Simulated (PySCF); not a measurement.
# [AlH4]− (SMILES [H][Al-]([H])([H])[H]): BCCD(T)/STO-3G

What is the energy change on altering one bond length of [AlH4]− at BCCD(T)/STO-3G? Input form: a Python script.

The calculation is run with PySCF 2.14.0.

12 further runs of the same task are left out: 1 that didn't finish, 11 set aside as unsound or not needed.

## (1) The molecule

The species is [AlH4]− (5 atoms), meant as a singlet with charge -1. As SMILES, `[H][Al-]([H])([H])[H]`. The shape comes from GFN2-xTB, which is rough for such elements, and wasn't checked as a minimum.

Bond lengths: Al1–H2 1.627 Å, Al1–H3 1.628 Å, Al1–H4 1.628 Å, Al1–H5 1.628 Å. Angles: H2–Al1–H3 109.3°, H2–Al1–H4 109.4°, H2–Al1–H5 109.6°, H3–Al1–H4 109.3°, H3–Al1–H5 109.5°, H4–Al1–H5 109.6°.

## (2) The energy at BCCD(T)/STO-3G

input.py

```python
# [AlH4]-
from pyscf import gto, cc
from pyscf.cc.bccd import bccd_kernel_

mol = gto.M(
    atom='''
Al    -0.001450    -0.001080    -0.000010
H      0.012860    -0.019320     1.627070
H      1.530040     0.013000    -0.552880
H     -0.773910     1.334120    -0.520140
H     -0.767540    -1.326720    -0.554050
''',
    charge=-1,
    basis='sto-3g',
    verbose=4,
    max_memory=1860,
)

calc0 = mol.RHF()
calc0.conv_tol = 1e-10
calc0.kernel()
if not calc0.converged:
    calc0 = calc0.newton().run(calc0.mo_coeff, calc0.mo_occ)

mycc = cc.CCSD(calc0, frozen=5).run()
mycc = bccd_kernel_(mycc, diis=True)
e_t = mycc.ccsd_t()
e_final = mycc.e_tot + e_t
print('E = %.10f Eh' % e_final)
```

Launch:

```bash
OMP_NUM_THREADS=1 python input.py
```

The program printed:

```text
PySCF version 2.14.0

[... 51 lines left out ...]
converged SCF energy = -241.147083913202
[... 12 lines left out ...]
Init t2, MP2 energy = -241.188031039032  E_corr(MP2) -0.0409471258304085
[... 9 lines left out ...]
CCSD converged
[... 22 lines left out ...]
CCSD converged
[... 3 lines left out ...]
******** <class 'pyscf.cc.ccsd.CCSD'> ********
CC2 = 0
CCSD nocc = 4, nmo = 8
frozen orbitals 5
max_cycle = 50
direct = 0
conv_tol = 1e-07
conv_tol_normt = 1e-05
diis_space = 6
diis_start_cycle = 0
diis_start_energy_diff = 1e+09
Init E_corr(CCSD) = -0.0608442915546928
cycle = 1  E_corr(CCSD) = -0.0606345356305144  dE = 0.000209755924  norm(t1,t2) = 0.00287187
cycle = 2  E_corr(CCSD) = -0.0606690736116991  dE = -3.45379812e-05  norm(t1,t2) = 0.000495871
cycle = 3  E_corr(CCSD) = -0.0606991846521774  dE = -3.01110405e-05  norm(t1,t2) = 0.00013774
cycle = 4  E_corr(CCSD) = -0.060707300423367  dE = -8.11577119e-06  norm(t1,t2) = 2.03767e-05
cycle = 5  E_corr(CCSD) = -0.0607074340124902  dE = -1.33589123e-07  norm(t1,t2) = 1.38747e-06
cycle = 6  E_corr(CCSD) = -0.060707495437283  dE = -6.14247928e-08  norm(t1,t2) = 6.15756e-07
CCSD converged
E(CCSD) = -241.2068435455359  E_corr = -0.06070749543728298
BCC iter:    1  E:    -241.206843545536  dE:   -1.230e-05  |t1|:    1.054e-06
CCSD(T) correction = -0.000394881183333583
E = -241.2072384267 Eh
```

Wall time 0.74 s (1 thread of Arm Neoverse V2, shared host); peak memory 0.12 GiB.

## (3) The distorted shape

geometry.xyz

```xyz
5
AlH4
Al    -1.226623    -0.012344     0.442279
H     -1.212313    -0.030584     2.069359
H      1.530040     0.013000    -0.552880
H     -1.999083     1.322856    -0.077851
H     -1.992713    -1.337984    -0.111761
```

run.py

```python
from pyscf import gto, scf, cc
from pyscf.cc.bccd import bccd_kernel_

mol = gto.Mole()
mol.atom = 'geometry.xyz'
mol.max_memory = 1860
mol.verbose = 4
mol.spin = 0
mol.basis = 'sto-3g'
mol.charge = -1
mol.build()

myscf = scf.RHF(mol)
myscf.conv_tol = 1e-10
myscf.kernel()
if not myscf.converged:
    myscf = myscf.newton().run(myscf.mo_coeff, myscf.mo_occ)

mycc = cc.CCSD(myscf, frozen=5).run()
mycc = bccd_kernel_(mycc, diis=True)
e_t = mycc.ccsd_t()
etot = mycc.e_tot + e_t
print('Final energy', etot)
```

Launch:

```bash
OMP_NUM_THREADS=1 python run.py
```

The program printed:

```text
PySCF version 2.14.0

[... 55 lines left out ...]
converged SCF energy = -240.937238482987
[... 12 lines left out ...]
Init t2, MP2 energy = -240.993081361477  E_corr(MP2) -0.0558428784894603
[... 12 lines left out ...]
CCSD converged
[... 25 lines left out ...]
CCSD converged
[... 26 lines left out ...]
CCSD converged
[... 23 lines left out ...]
CCSD converged
[... 3 lines left out ...]
******** <class 'pyscf.cc.ccsd.CCSD'> ********
CC2 = 0
CCSD nocc = 4, nmo = 8
frozen orbitals 5
max_cycle = 50
direct = 0
conv_tol = 1e-07
conv_tol_normt = 1e-05
diis_space = 6
diis_start_cycle = 0
diis_start_energy_diff = 1e+09
Init E_corr(CCSD) = -0.104303849586499
cycle = 1  E_corr(CCSD) = -0.104284224743163  dE = 1.96248433e-05  norm(t1,t2) = 9.36609e-05
cycle = 2  E_corr(CCSD) = -0.104295963430104  dE = -1.17386869e-05  norm(t1,t2) = 5.11518e-05
cycle = 3  E_corr(CCSD) = -0.104292244092953  dE = 3.71933715e-06  norm(t1,t2) = 2.88521e-05
cycle = 4  E_corr(CCSD) = -0.104293165082263  dE = -9.20989311e-07  norm(t1,t2) = 5.62282e-06
cycle = 5  E_corr(CCSD) = -0.104293293673779  dE = -1.28591516e-07  norm(t1,t2) = 1.37398e-06
cycle = 6  E_corr(CCSD) = -0.10429328223998  dE = 1.14337992e-08  norm(t1,t2) = 3.29742e-07
CCSD converged
E(CCSD) = -241.0218635947005  E_corr = -0.1042932822399799
BCC iter:    3  E:    -241.021863594701  dE:   -4.204e-07  |t1|:    1.775e-06
CCSD(T) correction = -0.00200413356948332
Final energy -241.02386772826992
```

Run time: 0.82 s. Hardware: 1 thread of Arm Neoverse V2, shared host; peak memory 0.1 GiB.

## (4) Summary of results

Level: BCCD(T)/STO-3G, 5 core orbitals frozen.

| quantity | value |
| --- | --- |
| first shape: total energy | -241.20724 Eh |
| first shape: correlation energy (5 core orbitals frozen) | -60.2 mEh |
| first shape: (T) correction | -0.39 mEh |
| distorted shape: total energy | -241.02387 Eh |
| distorted shape: correlation energy (5 core orbitals frozen) | -86.6 mEh |
| distorted shape: (T) correction | -2.00 mEh |
| energy change with the Al1–H3 bond stretched from 1.628 to 2.931 Å | 4.990 eV |

In words: With the Al1–H3 bond stretched from 1.628 to 2.931 Å the energy rises by 4.99 eV (481 kJ/mol). The first shape isn't relaxed at this level, so the change isn't measured from a minimum. The minimal basis adds a large error of its own. The triples (first shape) make up 0.7 % of the correlation energy. The triples (distorted shape) make up 2.3 % of the correlation energy.
